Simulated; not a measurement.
System: litharge PbO. Method: PBE-D3(BJ) (PAW). The runs warned that an interatomic distance lies near a switch of the dispersion term, which can move the cell.

Run with plane-wave cutoff 520 eV, 8×8×8 k mesh, Fermi–Dirac smearing 0.01 eV, scalar-relativistic PAW data made under PBE.

Properties against volume:

Shape and atoms are relaxed at each volume.

```csv
V (Å³/atom),P (GPa),direct gap at Γ (eV),smallest gap on the k mesh (eV),c (Å)
19.514,0.99,2.636,1.124,4.817
19.921,0.45,2.510,1.194,4.907
20.327,0.00,2.398,1.268,4.996
20.734,-0.39,2.299,1.347,5.083
21.140,-0.68,2.207,1.425,5.175
```

The fundamental gap (1.27 eV at the equilibrium volume, with added k points) lies elsewhere than Γ–Γ.

Spin–orbit coupling is not included; with these elements it can move the gap by several tenths of an eV or more.
